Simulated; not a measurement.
Debugging a test of scalar relativity of CSi (unnamed code's Python interface).

Script `csi_x2c.py`:
```python
import dft as az
import numpy as np

GEOMETRY = """
Si    0.00000    0.00000    0.00000
C     0.00000    0.00000    1.82500
"""

csi = az.Crystal.molecule()
for line in GEOMETRY.strip().splitlines():
    symbol, *xyz = line.split()
    csi = csi.atom(symbol, [float(v) for v in xyz])

base = (
    csi.calculation()
    .functional("b3lyp")
    .spin("collinear", total=2)
    .charge(0.5)
    .forces()
)
sets = {"none": "cc-pVTZ", "scalar": "cc-pVTZ-DK"}
found = {kind: base.basis(gaussian=basis).pseudopotentials(relativity=kind).run().report for kind, basis in sets.items()}
for kind, each in found.items():
    dipole = 4.803205 * np.linalg.norm(each["charge_distribution"]["dipole_moment_e_ang"])
    print(f"{kind:7s} E = {each['free_energy_ev']:.4f} eV  dipole {dipole:.3f} D  largest force component {np.abs(each['forces_ev_ang']).max():.4f} eV/A")
print(f"relativity lowers the total energy by {found['none']['free_energy_ev'] - found['scalar']['free_energy_ev']:.3f} eV")
```

Running `python csi_x2c.py` prints:
```text
Traceback (most recent call last):
  File "csi_x2c.py", line 22, in <module>
    found = {kind: base.basis(gaussian=basis).pseudopotentials(relativity=kind).run().report for kind, basis in sets.items()}
                   ~~~~~~~~~~~~~~~~~~~~~~~~~~~~~~~~~~~~~~~~~~~~~~~~~~~~~~~~~~~~~~~~^^
  ...
dft.RefusalError: invalid value for `total_charge`: a molecule in open space takes a whole number
```
(Library frames cut from the traceback.)

Why does it end like this?

The fault: a molecule's charge must be whole. Mended:

```diff
--- before
+++ after
@@ -17,3 +17,2 @@
     .spin("collinear", total=2)
-    .charge(0.5)
     .forces()
```

The mended script runs so:

`python csi_x2c.py` gives:
```text
none    E = -8909.2144 eV  dipole 1.846 D  largest force component 2.3568 eV/A
scalar  E = -8926.1953 eV  dipole 1.862 D  largest force component 2.3523 eV/A
relativity lowers the total energy by 16.981 eV
```

Reading the output:
- Total energies depend on the basis set; only differences at equal settings carry meaning.
- The geometry is a force-field or estimated start, not a minimum of this method. The basis set changes with the Hamiltonian (a set recontracted for scalar relativity), and most of the change in the total lies in the cores.
- The run takes the species as open-shell (spin multiplicity 3), which needn't be its ground state.
- b3lyp holds the VWN-RPA fit, as in Gaussian; the form of ORCA and Turbomole is b3lyp5.
- The spin state was assumed, and another may lie lower.
- Run time: 12 s on 1 thread of Arm Neoverse N1 (shared host), peak memory 0.2 GiB.
